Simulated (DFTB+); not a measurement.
**C4H4NO− (SMILES C=C([O-])CC#N) at DFTB1**

Aim: the energy change on altering one bond length of C4H4NO− at DFTB1, from 2 runs. 

Program for the calculation: DFTB+ 25.1.

4 further runs of the same task are left out: 4 set aside as unsound or not needed.

### 1 The structure to begin with

C4H4NO−: 10 atoms, total charge -1, spin state singlet. SMILES: `C=C([O-])CC#N`. The shape is that of a GFN2-xTB optimisation. This is one conformer, not always the lowest.

Bond lengths: C1–C2 1.350 Å, C2–O3 1.254 Å, C2–C4 1.605 Å, C4–C5 1.416 Å, C5–N6 1.153 Å, C1–H7 1.078 Å, C1–H8 1.080 Å, C4–H9 1.093 Å, C4–H10 1.093 Å. Some angles: C1–C2–O3 130.7°, C1–C2–C4 113.7°, O3–C2–C4 115.5°, C2–C4–C5 110.7°, C4–C5–N6 178.9°, C2–C1–H7 121.0°, C2–C1–H8 122.0°, C2–C4–H9 108.5°, C2–C4–H10 107.6°, C5–C4–H9 110.1°.

### 2 Energy and forces at DFTB1

File geo.gen:

```
10 C
C O N H
   1  1     -0.246150     -1.421120      0.475710
   2  1      0.723550     -0.538080      0.156640
   3  2      1.947240     -0.708410     -0.057970
   4  1      0.214610      0.982920      0.085290
   5  1     -0.712460      1.151660     -0.971370
   6  3     -1.462510      1.268350     -1.839330
   7  4     -0.028780     -2.472820      0.574690
   8  4     -1.272320     -1.116850      0.616770
   9  4     -0.253080      1.238160      1.039990
  10  4      1.089900      1.616180     -0.080420
```

File dftb_in.hsd:

```
Geometry = GenFormat {
  <<< "geo.gen"
}
Hamiltonian = DFTB {
  SCC = No
  SlaterKosterFiles = Type2FileNames {
    Prefix = "slakos/"
    Separator = ""
    Suffix = ".spl"
    LowerCaseTypeName = Yes
  }
  MaxAngularMomentum {
    C = "p"
    O = "p"
    N = "p"
    H = "s"
  }
  Charge = -1
  Filling = Fermi {
    Temperature [K] = 300
  }
}
Analysis {
  PrintForces = Yes
}
Options {
  WriteResultsTag = Yes
}
ParserOptions {
  ParserVersion = 14
}
```

Launch:

```sh
$ dftb+ > dftb.out
```

Output:

```text
|  DFTB+ development version (commit: a23bfb2)

Reading input file 'dftb_in.hsd'
Parser version: 14

--------------------------------------------------------------------------------
Reading SK-files:
./slakos/cc.spl
./slakos/co.spl
./slakos/cn.spl
./slakos/ch.spl
./slakos/oo.spl
./slakos/on.spl
./slakos/oh.spl
./slakos/nn.spl
./slakos/nh.spl
./slakos/hh.spl
Done.

Processed input in HSD format written to 'dftb_pin.hsd'

Starting initialization...
--------------------------------------------------------------------------------
WARNING!
-> Dipole printed for a charged system : origin dependent quantity
OpenMP threads:              1
Chosen random seed:          1279967821
Current stacksize:           unlimited
Mode:                        Static calculation
Self consistent charges:     No
Spin polarisation:           No
Nr. of up electrons:            16.000000
Nr. of down electrons:          16.000000
Periodic boundaries:         No
Electronic solver:           Relatively robust
Electronic temperature:              0.950045E-03 H      0.258520E-01 eV
Included shells:             C:  s, p
                             O:  s, p
                             N:  s, p
                             H:  s
Extra options:
                             Mulliken analysis
                             Force calculation
Force type                   original

--------------------------------------------------------------------------------

***  Geometry step: 0

Total Energy:                      -14.2570485407 H         -387.9540 eV
Extrapolated to 0K:                -14.2570485407 H         -387.9540 eV
Total Mermin free energy:          -14.2570485407 H         -387.9540 eV
Force related energy:              -14.2570485407 H         -387.9540 eV

--------------------------------------------------------------------------------
--------------------------------------------------------------------------------
--------------------------------------------------------------------------------
Missing                                +       0.00 (100.0%)       0.00 (100.0%)
Total                                  =       0.00 (100.0%)       0.00 (100.0%)
--------------------------------------------------------------------------------
```

detailed.out:

```text
Fermi distribution function

 Total charge:    -1.00000000

 Atomic gross charges (e)
 Atom           Charge
    1      -0.64538214
    2       0.44506675
    3      -0.95153306
    4      -0.08898018
    5       0.36826302
    6      -0.59742826
    7       0.11541420
    8       0.12082620
    9       0.12090456
   10       0.11284890

Nr. of electrons (up):     32.00000000
Atom populations (up)
 Atom       Population
    1       4.64538214
    2       3.55493325
    3       6.95153306
    4       4.08898018
    5       3.63173698
    6       5.59742826
    7       0.88458580
    8       0.87917380
    9       0.87909544
   10       0.88715110

l-shell populations (up)
 Atom Sh.   l       Population
    1   1   0       1.28601699
    1   2   1       3.35936516
    2   1   0       1.08618037
    2   2   1       2.46875287
    3   1   0       1.79841294
    3   2   1       5.15312011
    4   1   0       1.21584108
    4   2   1       2.87313909
    5   1   0       1.16540888
    5   2   1       2.46632811
    6   1   0       1.64677408
    6   2   1       3.95065418
    7   1   0       0.88458580
    8   1   0       0.87917380
    9   1   0       0.87909544
   10   1   0       0.88715110

Orbital populations (up)
 Atom Sh.   l   m       Population  Label
    1   1   0   0       1.28601699  s
    1   2   1  -1       0.98404777  p_y
    1   2   1   0       1.38151598  p_z
    1   2   1   1       0.99380140  p_x
    2   1   0   0       1.08618037  s
    2   2   1  -1       0.87279876  p_y
    2   2   1   0       0.83306002  p_z
    2   2   1   1       0.76289409  p_x
    3   1   0   0       1.79841294  s
    3   2   1  -1       1.91998350  p_y
    3   2   1   0       1.76565638  p_z
    3   2   1   1       1.46748023  p_x
    4   1   0   0       1.21584108  s
    4   2   1  -1       0.99198635  p_y
    4   2   1   0       0.93405668  p_z
    4   2   1   1       0.94709606  p_x
    5   1   0   0       1.16540888  s
    5   2   1  -1       0.79793442  p_y
    5   2   1   0       0.84095074  p_z
    5   2   1   1       0.82744294  p_x
    6   1   0   0       1.64677408  s
    6   2   1  -1       1.26729792  p_y
    6   2   1   0       1.35284609  p_z
    6   2   1   1       1.33051018  p_x
    7   1   0   0       0.88458580  s
    8   1   0   0       0.87917380  s
    9   1   0   0       0.87909544  s
   10   1   0   0       0.88715110  s

Fermi level:                        -0.1259628239 H           -3.4276 eV
Band energy:                       -14.8337894870 H         -403.6479 eV
TS:                                  0.0000000000 H            0.0000 eV
Band free energy (E-TS):           -14.8337894870 H         -403.6479 eV
Extrapolated E(0K):                -14.8337894870 H         -403.6479 eV
Output electrons (q):     32.0000000000

Energy H0:                         -14.8337894870 H         -403.6479 eV
Total Electronic energy:           -14.8337894870 H         -403.6479 eV
Repulsive energy:                    0.5767409462 H           15.6939 eV
Total energy:                      -14.2570485407 H         -387.9540 eV
Extrapolated to 0:                 -14.2570485407 H         -387.9540 eV
Total Mermin free energy:          -14.2570485407 H         -387.9540 eV
Force related energy:              -14.2570485407 H         -387.9540 eV

Non-constrained calculation

Non-SCC calculation

Total Forces
    1     -0.000013896890     -0.021950270082      0.002413573682
    2     -0.111426549522      0.070353461408      0.012545675886
    3      0.101023142176     -0.024309281572     -0.016582839865
    4      0.029619081045     -0.029445489404      0.014536958149
    5     -0.006670837873      0.000706337273     -0.007620070200
    6     -0.008739232128      0.001530814480     -0.009982188658
    7      0.001998660679     -0.010826224941      0.000834799325
    8     -0.005636660053      0.004501382773      0.000755779487
    9     -0.002365950730      0.002998298201      0.003674200901
   10      0.002212243295      0.006440971864     -0.000575888709

Maximal derivative component:        0.111427E+00 au

Warning: dipole moment is not defined absolutely!
Dipole moment:   -1.59559766    1.59191423    1.52866253 au
Dipole moment:   -4.05560504    4.04624270    3.88547290 Debye
```

Wall time 0.06 s (1 thread of Intel Xeon Platinum 8559C (Emerald Rapids), shared host).

### 3 The distorted shape, same level

File dftb_in.hsd:

```
Geometry = {
  TypeNames = {
    "C" "O" "N" "H"
  }
  TypesAndCoordinates [Angstrom] = {
    1 0.364563 -3.246276 0.561328
    1 1.334263 -2.363236 0.242258
    2 2.557953 -2.533566 0.027648
    1 0.214610 0.982920 0.085290
    1 -0.712460 1.151660 -0.971370
    3 -1.462510 1.268350 -1.839330
    4 0.581933 -4.297976 0.660308
    4 -0.661607 -2.942006 0.702388
    4 -0.253080 1.238160 1.039990
    4 1.089900 1.616180 -0.080420
  }
}

Hamiltonian = DFTB {
  SCC = No
  SlaterKosterFiles = Type2FileNames {
    Prefix = "slakos/"
    Separator = ""
    Suffix = ".spl"
    LowerCaseTypeName = Yes
  }
  MaxAngularMomentum = {
    C = "p"
    O = "p"
    N = "p"
    H = "s"
  }
  Charge = -1
  Filling = Fermi {
    Temperature [Kelvin] = 300
  }
}

Analysis = {
  PrintForces = Yes
}

Options = {
  WriteResultsTag = Yes
}

ParserOptions = {
  ParserVersion = 14
}
```

Launch:

```sh
$ dftb+ > run.log
```

Output:

```text
|  DFTB+ development version (commit: a23bfb2)

Reading input file 'dftb_in.hsd'
Parser version: 14

--------------------------------------------------------------------------------
Reading SK-files:
./slakos/cc.spl
./slakos/co.spl
./slakos/cn.spl
./slakos/ch.spl
./slakos/oo.spl
./slakos/on.spl
./slakos/oh.spl
./slakos/nn.spl
./slakos/nh.spl
./slakos/hh.spl
Done.

Processed input in HSD format written to 'dftb_pin.hsd'

Starting initialization...
--------------------------------------------------------------------------------
WARNING!
-> Dipole printed for a charged system : origin dependent quantity
OpenMP threads:              1
Chosen random seed:          1279967888
Current stacksize:           unlimited
Mode:                        Static calculation
Self consistent charges:     No
Spin polarisation:           No
Nr. of up electrons:            16.000000
Nr. of down electrons:          16.000000
Periodic boundaries:         No
Electronic solver:           Relatively robust
Electronic temperature:              0.950045E-03 H      0.258520E-01 eV
Included shells:             C:  s, p
                             O:  s, p
                             N:  s, p
                             H:  s
Extra options:
                             Mulliken analysis
                             Force calculation
Force type                   original

--------------------------------------------------------------------------------

***  Geometry step: 0

Total Energy:                      -14.1395462157 H         -384.7566 eV
Extrapolated to 0K:                -14.1395462157 H         -384.7566 eV
Total Mermin free energy:          -14.1395462157 H         -384.7566 eV
Force related energy:              -14.1395462157 H         -384.7566 eV

--------------------------------------------------------------------------------
--------------------------------------------------------------------------------
--------------------------------------------------------------------------------
Missing                                +       0.00 (100.0%)       0.00 (100.0%)
Total                                  =       0.00 (100.0%)       0.00 (100.0%)
--------------------------------------------------------------------------------
```

detailed.out:

```text
Fermi distribution function

 Total charge:    -1.00000000

 Atomic gross charges (e)
 Atom           Charge
    1      -0.49692966
    2       0.66099273
    3      -0.48560592
    4      -0.86951857
    5       0.32599042
    6      -0.71088874
    7       0.19072298
    8       0.12756377
    9       0.12878085
   10       0.12889213

Nr. of electrons (up):     32.00000000
Atom populations (up)
 Atom       Population
    1       4.49692966
    2       3.33900727
    3       6.48560592
    4       4.86951857
    5       3.67400958
    6       5.71088874
    7       0.80927702
    8       0.87243623
    9       0.87121915
   10       0.87110787

l-shell populations (up)
 Atom Sh.   l       Population
    1   1   0       1.26658876
    1   2   1       3.23034090
    2   1   0       1.15785058
    2   2   1       2.18115668
    3   1   0       1.79773574
    3   2   1       4.68787018
    4   1   0       1.36283355
    4   2   1       3.50668502
    5   1   0       1.16466303
    5   2   1       2.50934655
    6   1   0       1.64677790
    6   2   1       4.06411085
    7   1   0       0.80927702
    8   1   0       0.87243623
    9   1   0       0.87121915
   10   1   0       0.87110787

Orbital populations (up)
 Atom Sh.   l   m       Population  Label
    1   1   0   0       1.26658876  s
    1   2   1  -1       0.89980568  p_y
    1   2   1   0       1.35531892  p_z
    1   2   1   1       0.97521630  p_x
    2   1   0   0       1.15785058  s
    2   2   1  -1       0.56255539  p_y
    2   2   1   0       0.84278802  p_z
    2   2   1   1       0.77581327  p_x
    3   1   0   0       1.79773574  s
    3   2   1  -1       1.47286493  p_y
    3   2   1   0       1.75729170  p_z
    3   2   1   1       1.45771355  p_x
    4   1   0   0       1.36283355  s
    4   2   1  -1       1.55988702  p_y
    4   2   1   0       0.94135370  p_z
    4   2   1   1       1.00544430  p_x
    5   1   0   0       1.16466303  s
    5   2   1  -1       0.83628686  p_y
    5   2   1   0       0.84680682  p_z
    5   2   1   1       0.82625286  p_x
    6   1   0   0       1.64677790  s
    6   2   1  -1       1.37400518  p_y
    6   2   1   0       1.35942278  p_z
    6   2   1   1       1.33068289  p_x
    7   1   0   0       0.80927702  s
    8   1   0   0       0.87243623  s
    9   1   0   0       0.87121915  s
   10   1   0   0       0.87110787  s

Fermi level:                        -0.1898123362 H           -5.1651 eV
Band energy:                       -14.6949392412 H         -399.8696 eV
TS:                                  0.0000000000 H            0.0000 eV
Band free energy (E-TS):           -14.6949392412 H         -399.8696 eV
Extrapolated E(0K):                -14.6949392412 H         -399.8696 eV
Output electrons (q):     32.0000000000

Energy H0:                         -14.6949392412 H         -399.8696 eV
Total Electronic energy:           -14.6949392412 H         -399.8696 eV
Repulsive energy:                    0.5553930255 H           15.1130 eV
Total energy:                      -14.1395462157 H         -384.7566 eV
Extrapolated to 0:                 -14.1395462157 H         -384.7566 eV
Total Mermin free energy:          -14.1395462157 H         -384.7566 eV
Force related energy:              -14.1395462157 H         -384.7566 eV

Non-constrained calculation

Non-SCC calculation

Total Forces
    1     -0.020861579366      0.054571595928     -0.003653288741
    2      0.082317825161     -0.098191796225     -0.002309712017
    3     -0.064440159284      0.051189503053      0.005500116221
    4     -0.009490962083     -0.012982394231     -0.015436753809
    5      0.044307369867      0.003648322901      0.054447822990
    6     -0.034566512000      0.000437138515     -0.041465962870
    7      0.010875013022     -0.008388089376     -0.001155730462
    8     -0.008124636787      0.001474063158      0.001586356953
    9     -0.002894662864      0.003267065960      0.003551913498
   10      0.002878304334      0.004974590317     -0.001064761763

Maximal derivative component:        0.981918E-01 au

Warning: dipole moment is not defined absolutely!
Dipole moment:    0.40424418   -1.75128683    2.12330579 au
Dipole moment:    1.02748629   -4.45132748    5.39690544 Debye
```

It took 0.06 s on 1 thread of Intel Xeon Platinum 8559C (Emerald Rapids), shared host.

### 4 Summary of results

At DFTB1:

```
                                                         quantity         value
                                        first shape: total energy  -14.25705 Eh
                                         first shape: HOMO energy      -6.33 eV
                                         first shape: LUMO energy      -0.53 eV
                                       first shape: HOMO–LUMO gap       5.80 eV
                            first shape: largest force on an atom    6.807 eV/Å
                                    distorted shape: total energy  -14.13955 Eh
                                     distorted shape: HOMO energy      -6.11 eV
                                     distorted shape: LUMO energy      -4.22 eV
                                   distorted shape: HOMO–LUMO gap       1.90 eV
                        distorted shape: largest force on an atom    6.590 eV/Å
energy change with the C2–C4 bond stretched from 1.605 to 3.532 Å      3.197 eV
```

What this shows: With the C2–C4 bond stretched from 1.605 to 3.532 Å the energy rises by 3.20 eV (309 kJ/mol). The first shape isn't relaxed at this level, so the change isn't measured from a minimum. Mulliken charges (distorted shape) run from -0.87 on C4 to +0.66 on C2.
